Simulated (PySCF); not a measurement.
Gas-phase reaction: CH₄ + CH₃COOH ⇌ CH₃CHO (ethanal) + CH₃OH

Computed with PySCF and rigid-rotor harmonic-oscillator thermochemistry at 1 bar. The comparison is the NASA 1993 polynomial table, which mixes measured and estimated data. † marks an energy on the PBE0/def2-TZVP geometry and frequencies; other levels use their own. CCSD(T) freezes the core. All species are closed-shell singlets. B3LYP is the form with VWN-RPA correlation. CCSD(T) isn't extrapolated to the basis-set limit.

| level | ΔH°(298 K), kJ |
|---|---|
| table | 139.7 |
| B3LYP/def2-TZVP† | ? |
| CCSD(T)/def2-TZVPP† | 138.1 |
| HF/def2-TZVP† | ? |
| PBE/def2-SVP | ? |
| PBE0/def2-QZVP† | ? |
| r2SCAN/def2-TZVP† | 152.3 |
| ωB97X-V/def2-TZVP† | 142.7 |

Question: Some entries are withheld; supply them.

Answer: 
- B3LYP/def2-TZVP†, ΔH°(298 K), kJ: 138.5
- HF/def2-TZVP†, ΔH°(298 K), kJ: 135.1
- PBE/def2-SVP, ΔH°(298 K), kJ: 154.1
- PBE0/def2-QZVP†, ΔH°(298 K), kJ: 141.6
